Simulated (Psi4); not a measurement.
# [BCl2]+ (SMILES Cl[B+]Cl): B3LYP/cc-pVTZ

What is the energy change on altering one bond length of [BCl2]+ at B3LYP/cc-pVTZ? 

The calculation is run with Psi4 1.11.

1 further run of the same task is left out (set aside as unsound or not needed).

**1. The structure to begin with**

[BCl2]+: 3 atoms, total charge +1, spin state singlet. SMILES: `Cl[B+]Cl`. Geometry: relaxed at PBE0-D4/def2-TZVP.

Bond lengths: Cl1–B2 1.610 Å, B2–Cl3 1.610 Å. Angles: Cl1–B2–Cl3 180.0°.

**2. Energy and forces at B3LYP/cc-pVTZ**

The input, job.in:

```
memory 2200 MB

molecule {
  1 1
  Cl    -2.39602155     1.48472002    -1.14385122
  B      0.00001890     0.00003779     0.00000000
  Cl     2.39600265    -1.48475782     1.14383233
  units bohr
  symmetry c1
  no_reorient
  no_com
}

set globals {
  basis                cc-pVTZ
  puream               true
  e_convergence        1e-09
  d_convergence        1e-08
  scf_type             pk
  dft_radial_points    99
  dft_spherical_points 590
}

e_tot, wfn = gradient("b3lyp", return_wfn=True)
print_variables()
```

The run is started by

```
psi4 job.in job.out -n 1
```

job.out:

```text
Psi4 1.11 release

gradient() will perform analytic gradient computation.

   => Loading Basis Set <=

    Name: CC-PVTZ
    Role: ORBITAL
    Keyword: BASIS

         ---------------------------------------------------------
                                   SCF
                              RKS Reference
                        1 Threads,   2098 MiB Core
         ---------------------------------------------------------

  ==> Geometry <==

    Molecular point group: c1
    Full point group: C1

    Geometry (in Bohr), charge = 1, multiplicity = 1:

       Center              X                  Y                   Z               Mass
    ------------   -----------------  -----------------  -----------------  -----------------
         CL          -2.396021550000     1.484720020000    -1.143851220000    34.968852682000
         B            0.000018900000     0.000037790000     0.000000000000    11.009305360000
         CL           2.396002650000    -1.484757820000     1.143832330000    34.968852682000

  Running in c1 symmetry.

  Rotational constants: A = 1060536262.46774  B =      0.09302  C =      0.09302 [cm^-1]
  Rotational constants: A = 31794077292333.62109  B =   2788.61301  C =   2788.61301 [MHz]
  Nuclear repulsion =  103.386300939243597

  Charge       = 1
  Multiplicity = 1
  Electrons    = 38
  Nalpha       = 19
  Nbeta        = 19

  ==> Algorithm <==

  SCF Algorithm Type is PK.
  DIIS enabled.
  MOM disabled.
  Fractional occupation disabled.
  Guess Type is SAD.
  Energy threshold   = 1.00e-09
  Density threshold  = 1.00e-08
  Integral threshold = 1.00e-12

  ==> Primary Basis <==

  Basis Set: CC-PVTZ
    Blend: CC-PVTZ
    Number of shells: 34
    Number of basis functions: 98
    Number of Cartesian functions: 113
    Spherical Harmonics?: true
    Max angular momentum: 3

  ==> DFT Potential <==

   => LibXC <=

    Version 7.1.2

   => Composite Functional: B3LYP <=

    B3LYP Hyb-GGA Exchange-Correlation Functional

    Deriv               =              1
    GGA                 =           TRUE
    Meta                =          FALSE

    Exchange Hybrid     =           TRUE
    MP2 Hybrid          =          FALSE

   => Exchange Functionals <=

    0.0800   Slater exchange
    0.7200         Becke 88

   => Exact (HF) Exchange <=

    0.2000               HF

   => Correlation Functionals <=

    0.1900   Vosko, Wilk & Nusair (VWN5_RPA)
    0.8100   Lee, Yang & Parr

   => LibXC Density Thresholds  <==

    XC_HYB_GGA_XC_B3LYP:  1.00E-15

   => Molecular Quadrature <=

    Radial Scheme          =       TREUTLER
    Pruning Scheme         =           NONE
    Nuclear Scheme         =       TREUTLER

    Blocking Scheme        =         OCTREE
    BS radius alpha        =              1
    Pruning alpha          =              1
    Radial Points          =             99
    Spherical Points       =            590
    Total Points           =         164134
    Total Blocks           =           1294
    Max Points             =            256
    Max Functions          =             98
    Weights Tolerance      =       1.00E-15

  ==> Integral Setup <==

  Using in-core PK algorithm.
   Calculation information:
      Number of atoms:                   3
      Number of AO shells:              34
      Number of primitives:            146
      Number of atomic orbitals:       113
      Number of basis functions:        98

      Integral cutoff                 1.00e-12
      Number of threads:                 1

  Performing in-core PK
  Using 23537052 doubles for integral storage.
  We computed 175064 shell quartets total.
  Whereas there are 177310 unique shell quartets.

  ==> DiskJK: Disk-Based J/K Matrices <==

    J tasked:                  Yes
    K tasked:                  Yes
    wK tasked:                  No
    Memory [MiB]:             1162
    Schwarz Cutoff:          1E-12

  Cached 100.0% of DFT collocation blocks in 0.401 [GiB].

  Minimum eigenvalue in the overlap matrix is 1.1872076760E-03.
  Reciprocal condition number of the overlap matrix is 2.7485235804E-04.
    Using symmetric orthogonalization.

  ==> Pre-Iterations <==

  SCF Guess: Superposition of Atomic Densities via on-the-fly atomic UHF (no occupation information).

   -------------------------
    Irrep   Nso     Nmo
   -------------------------
     A         98      98
   -------------------------
    Total      98      98
   -------------------------

  ==> Iterations <==

                        Total Energy        Delta E     RMS |[F,P]|

   @RKS iter SAD:  -945.40204424946251   -9.45402e+02   0.00000e+00
   @RKS iter   1:  -945.03682925882117    3.65215e-01   2.54418e-03 ADIIS/DIIS
   @RKS iter   2:  -945.03569646158985    1.13280e-03   2.11998e-03 ADIIS/DIIS
   @RKS iter   3:  -945.05467379133063   -1.89773e-02   9.47538e-04 ADIIS/DIIS
   @RKS iter   4:  -945.05922874915018   -4.55496e-03   9.32268e-05 DIIS
   @RKS iter   5:  -945.05926591488560   -3.71657e-05   5.63439e-06 DIIS
   @RKS iter   6:  -945.05926607264985   -1.57764e-07   1.33617e-06 DIIS
   @RKS iter   7:  -945.05926608267248   -1.00226e-08   1.21860e-07 DIIS
   @RKS iter   8:  -945.05926608274297   -7.04858e-11   8.12286e-09 DIIS
  Energy and wave function converged.

  ==> Post-Iterations <==

   Electrons on quadrature grid:
      Ntotal   =   38.0000002183 ; deviation = 2.183e-07

    Orbital Energies [Eh]
    ---------------------

    Doubly Occupied:

       1A   -101.871991     2A   -101.871987     3A     -9.776985
       4A     -9.776980     5A     -7.537456     6A     -7.537452
       7A     -7.532371     8A     -7.532371     9A     -7.532370
      10A     -7.532370    11A     -7.164194    12A     -1.162723
      13A     -1.148816    14A     -0.781862    15A     -0.737764
      16A     -0.667699    17A     -0.667699    18A     -0.615605
      19A     -0.615605

    Virtual:

      20A     -0.311075    21A     -0.311075    22A     -0.233542
      23A     -0.108799    24A     -0.081064    25A     -0.063993
      26A     -0.037257    27A     -0.037257    28A      0.042931
      29A      0.042931    30A      0.048774    31A      0.048774
      32A      0.071280    33A      0.169500    34A      0.169500
      35A      0.174627    36A      0.174627    37A      0.201424
      38A      0.201424    39A      0.228594    40A      0.320863
      41A      0.351045    42A      0.351045    43A      0.417100
      44A      0.417100    45A      0.582693    46A      0.676827
      47A      0.791461    48A      0.791461    49A      0.799945
      50A      0.862075    51A      0.967955    52A      0.967955
      53A      1.047085    54A      1.279792    55A      1.279792
      56A      1.303027    57A      1.303027    58A      1.372205
      59A      1.372205    60A      1.446367    61A      1.446367
      62A      1.465598    63A      1.503772    64A      1.503772
      65A      1.605843    66A      1.605844    67A      1.675236
      68A      1.675236    69A      1.688537    70A      1.789836
      71A      1.789836    72A      1.846803    73A      1.846803
      74A      1.862758    75A      1.862758    76A      1.907186
      77A      1.907187    78A      1.955850    79A      1.978144
      80A      1.978144    81A      2.023614    82A      2.023614
      83A      2.056704    84A      2.056704    85A      2.215156
      86A      2.266408    87A      2.348150    88A      2.348150
      89A      2.728672    90A      2.758994    91A      2.758994
      92A      2.873018    93A      3.301391    94A      3.301391
      95A      3.366877    96A      4.558297    97A      5.886679
      98A      6.690747

    Final Occupation by Irrep:
              A
    DOCC [    19 ]
    NA   [    19 ]
    NB   [    19 ]

  @RKS Final Energy:  -945.05926608274297

   => Energetics <=

    Nuclear Repulsion Energy =            103.3863009392435970
    One-Electron Energy =               -1498.2347991530350555
    Two-Electron Energy =                 498.3368722835747917
    DFT Exchange-Correlation Energy =     -48.5476401525261636
    Empirical Dispersion Energy =           0.0000000000000000
    VV10 Nonlocal Energy =                  0.0000000000000000
    Total Energy =                       -945.0592660827428517

Computation Completed

Properties will be evaluated at   0.000000,   0.000000,   0.000000 [a0]

Properties computed using the SCF density matrix

 Multipole Moments:

 ------------------------------------------------------------------------------------
     Multipole            Electronic (a.u.)      Nuclear  (a.u.)        Total (a.u.)
 ------------------------------------------------------------------------------------

 L = 1.  Multiply by 2.5417464519 to convert [e a0] to [Debye]
 Dipole X            :          0.0002298           -0.0002268            0.0000030
 Dipole Y            :          0.0004647           -0.0004537            0.0000111
 Dipole Z            :          0.0003156           -0.0003211           -0.0000056
 Magnitude           :                                                    0.0000128

 ------------------------------------------------------------------------------------

	total time  =         10 seconds =       0.17 minutes

         ------------------------------------------------------------
                                   SCF GRAD
         ------------------------------------------------------------

  ==> Geometry <==

    Molecular point group: c1
    Full point group: C1

    Geometry (in Bohr), charge = 1, multiplicity = 1:

       Center              X                  Y                   Z               Mass
    ------------   -----------------  -----------------  -----------------  -----------------
         CL          -2.396021550000     1.484720020000    -1.143851220000    34.968852682000
         B            0.000018900000     0.000037790000     0.000000000000    11.009305360000
         CL           2.396002650000    -1.484757820000     1.143832330000    34.968852682000

  Nuclear repulsion =  103.386300939243597

  ==> Basis Set <==

  Basis Set: CC-PVTZ
    Blend: CC-PVTZ
    Number of shells: 34
    Number of basis functions: 98
    Number of Cartesian functions: 113
    Spherical Harmonics?: true
    Max angular momentum: 3

  ==> DirectJKGrad: Integral-Direct SCF Gradients <==

    Gradient:                    1
    J tasked:                  Yes
    K tasked:                  Yes
    wK tasked:                  No
    Integrals threads:           1
    Schwarz Cutoff:          1E-12

  ==> DFT Potential <==

   => LibXC <=

    Version 7.1.2

   => Composite Functional: B3LYP <=

    B3LYP Hyb-GGA Exchange-Correlation Functional

    Deriv               =              1
    GGA                 =           TRUE
    Meta                =          FALSE

    Exchange Hybrid     =           TRUE
    MP2 Hybrid          =          FALSE

   => Exchange Functionals <=

    0.0800   Slater exchange
    0.7200         Becke 88

   => Exact (HF) Exchange <=

    0.2000               HF

   => Correlation Functionals <=

    0.1900   Vosko, Wilk & Nusair (VWN5_RPA)
    0.8100   Lee, Yang & Parr

   => LibXC Density Thresholds  <==

    XC_HYB_GGA_XC_B3LYP:  1.00E-15

   => Molecular Quadrature <=

    Radial Scheme          =       TREUTLER
    Pruning Scheme         =           NONE
    Nuclear Scheme         =       TREUTLER

    Blocking Scheme        =         OCTREE
    BS radius alpha        =              1
    Pruning alpha          =              1
    Radial Points          =             99
    Spherical Points       =            590
    Total Points           =         164134
    Total Blocks           =           1294
    Max Points             =            256
    Max Functions          =             98
    Weights Tolerance      =       1.00E-15

  -Total Gradient:
     Atom            X                  Y                   Z
    ------   -----------------  -----------------  -----------------
       1        0.004120090135    -0.002554404400     0.001966978103
       2       -0.000000137067     0.000002694412    -0.000000209130
       3       -0.004119952917     0.002551710267    -0.001966768913

	total time  =         19 seconds =       0.32 minutes

  Variable Map:
  ----------------------------------------------------------------------------
  "CURRENT ENERGY"              =>    -945.059266082743
  "CURRENT REFERENCE ENERGY"    =>    -945.059266082743
  "DD SOLVATION ENERGY"         =>       0.000000000000
  "DFT FUNCTIONAL TOTAL ENERGY" =>    -945.059266082743
  "DFT TOTAL ENERGY"            =>    -945.059266082743
  "DFT VV10 ENERGY"             =>       0.000000000000
  "DFT XC ENERGY"               =>     -48.547640152526
  "GRID ELECTRONS ALPHA"        =>      19.000000109171
  "GRID ELECTRONS BETA"         =>      19.000000109171
  "GRID ELECTRONS TOTAL"        =>      38.000000218341
  "NUCLEAR REPULSION ENERGY"    =>     103.386300939244
  "ONE-ELECTRON ENERGY"         =>   -1498.234799153035
  "PCM POLARIZATION ENERGY"     =>       0.000000000000
  "PE ENERGY"                   =>       0.000000000000
  "SCF ITERATION ENERGY"        =>    -945.059266082743
  "SCF ITERATIONS"              =>       8.000000000000
  "SCF TOTAL ENERGY"            =>    -945.059266082743
  "TWO-ELECTRON ENERGY"         =>     498.336872283575
  "XC GRID RADIAL POINTS"       =>      99.000000000000
  "XC GRID SPHERICAL POINTS"    =>     590.000000000000
  "XC GRID TOTAL POINTS"        =>  164134.000000000000

  Array Variable Map:
  ----------------------------------------------------------------------------
  "CURRENT DIPOLE"              =>       0.000003021265 ... -0.000005567551 1 by 3
  "CURRENT GRADIENT"            =>       0.004120090135 ... -0.001966768913 3 by 3
  "DFT TOTAL GRADIENT"          =>       0.004120090135 ... -0.001966768913 3 by 3
  "SCF DIPOLE"                  =>       0.000003021265 ... -0.000005567551 1 by 3
  "SCF TOTAL ENERGIES"          =>    -945.402044249463 ... -945.059266082743 1 by 9
  "SCF TOTAL GRADIENT"          =>       0.004120090135 ... -0.001966768913 3 by 3

    Psi4 run time: 0:00:29.70
```

Run time: 31 s. Hardware: 1 thread of Intel Xeon 6975P-C (Granite Rapids), shared host; peak memory 0.99 GiB.

[end of part 1 of 2]
